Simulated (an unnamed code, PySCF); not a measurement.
Molecule: C3H5FO2, charge 0, multiplicity 1. 
Geometry from a B3LYP-D3(BJ)/def2-TZVP (unnamed code) optimisation:
```xyz
11

C     -1.3902    -0.6484     1.0057
C     -0.6170     0.4273     0.2648
F     -1.2563     0.7190    -0.9326
C      0.8218    -0.0055     0.0310
O      1.6172    -0.0944     0.9295
O      1.0969    -0.3001    -1.2475
H     -1.4427    -1.5569     0.4048
H     -0.8979    -0.8733     1.9511
H     -2.4021    -0.2972     1.2039
H     -0.5772     1.3496     0.8488
H      2.0267    -0.5779    -1.2792
```


Wanted: enthalpy of formation at 298 K (from the atomisation energy, B3LYP-D3(BJ)/def2-TZVP harmonic zero-point and thermal terms from PySCF, and the atoms' enthalpies of formation in the G2/97 table; no spin-orbit terms, and no core term in the frozen-core levels), in kcal/mol. Valence correlation only, unless marked. Open shells are spin-unrestricted. Spin-orbit coupling is left out. Non-relativistic. The coupled-cluster limit lacks core correlation, which all-electron functionals hold. CBS(X,Y): correlation extrapolated as X^-3; Hartree-Fock from the larger set. [CCSD(T)-MP2]/basis is that difference in the basis named.

| level | program | enthalpy of formation at 298 K (kcal/mol) |
|---|---|---|
| HF/cc-pVQZ | unnamed code | 177.2 |
| HF-D4/def2-TZVPD | PySCF + dftd4 | 163.0 |
| r2SCAN-D4/def2-TZVPD | unnamed code + dftd4 | -155.7 |
| PBE0/STO-3G | unnamed code | -235.8 |

Q: Predict the RI-MP2/CBS(cc-pVTZ,cc-pVQZ)+[CCSD(T)-MP2]/cc-pVTZ result (unnamed code).

A: -151.0 kcal/mol, so PBE0/STO-3G differs from it by -84.8 kcal/mol.
